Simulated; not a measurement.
## HF ··· C$_{2}$H$_{4}$O

The pair of HF (SMILES F, atoms 1–2) and C$_{2}$H$_{4}$O (SMILES CC=O, atoms 3–9), both closed shells, in one local arrangement (a lower one may exist), relaxed at PBE0-D4/def2-TZVP:

F1  (-0.618, -0.389, -2.465)
H2  (-0.245, 0.275, -1.903)
C3  (-0.090, -0.576, 0.773)
C4  (0.390, 0.779, 0.400)
O5  (0.369, 1.243, -0.716)
H6  (-0.481, -1.118, -0.088)
H7  (-0.858, -0.479, 1.546)
H8  (0.736, -1.130, 1.230)
H9  (0.796, 1.396, 1.224)
(Å)

Program: an electronic-structure code. Basis: def2-TZVPPD, with def2-QZVPPD for the basis limit. Cores are frozen in the correlated methods. B3LYP uses VWN-RPA correlation. Extrapolation: Hartree–Fock as exp(−7.88 √X), correlation as X^−2.97. Interaction energies count from these two fragments, frozen as in the pair, with the counterpoise correction; negative means bound.

Q: What is the interaction energy by CCSD(T) at an estimated basis limit (MP2 extrapolated from triple and quadruple zeta, plus CCSD(T) − MP2 in triple zeta)? (An estimate is asked for; the value comes from the calculation.)

A: The calculation gives: -10.06 kcal/mol. Hartree–Fock alone gives -8.52 kcal/mol at the basis limit. It counts from the two fragments frozen as in the pair.

The same quantity by other methods in triple zeta, and each one's difference from that estimate:
```json
{"method": "PBE-D4", "E_int (kcal/mol)": "-10.91", "difference": "-0.85"}
{"method": "revPBE-D4", "E_int (kcal/mol)": "-9.44", "difference": "0.63"}
{"method": "BLYP-D4", "E_int (kcal/mol)": "-10.07", "difference": "-0.01"}
{"method": "r2SCAN-D4", "E_int (kcal/mol)": "-11.32", "difference": "-1.25"}
{"method": "B97M-V", "E_int (kcal/mol)": "-10.44", "difference": "-0.38"}
{"method": "PBE0-D4", "E_int (kcal/mol)": "-11.13", "difference": "-1.06"}
{"method": "B3LYP-D4", "E_int (kcal/mol)": "-10.75", "difference": "-0.69"}
{"method": "HSE06-D4", "E_int (kcal/mol)": "-11.08", "difference": "-1.02"}
{"method": "wB97X-V", "E_int (kcal/mol)": "-10.68", "difference": "-0.62"}
{"method": "wB97M-V", "E_int (kcal/mol)": "-10.51", "difference": "-0.45"}
{"method": "B2PLYP", "E_int (kcal/mol)": "-9.75", "difference": "0.31"}
{"method": "HF", "E_int (kcal/mol)": "-8.52", "difference": "1.55"}
{"method": "MP2", "E_int (kcal/mol)": "-9.17", "difference": "0.89"}
{"method": "CCSD", "E_int (kcal/mol)": "-9.03", "difference": "1.04"}
{"method": "CCSD(T)", "E_int (kcal/mol)": "-9.30", "difference": "0.76"}
```
Differences are method less estimate.

Q: Which atoms make the shortest contact between the fragments?

A: H2 and O5, 1.65 Å apart.

Energy to bend the free fragments (PBE0-D4 minima) into their shapes in the pair, CCSD(T)/def2-TZVPPD: HF 0.49 kcal/mol; C$_{2}$H$_{4}$O 0.01 kcal/mol. This must be added to the interaction energy to get the binding energy from relaxed fragments.

Basis-set superposition shift (counterpoise-corrected less uncorrected): CCSD(T) 0.84; MP2 0.83; HF 0.06; PBE0-D4 0.07; wB97M-V 0.07 kcal/mol.

T1 diagnostic: at most 0.015.

For scale, one of the runs: CCSD(T)/def2-TZVPPD, 239 basis functions, launched by `dft run in.yaml --threads 4 --pin off --events-out ev --progress --plain --max-ram 9574MiB`. Time: 28 s of wall clock on 4 CPU threads of an Intel Xeon 6975P-C; the host was shared. Peak host memory: 5.3 GiB.
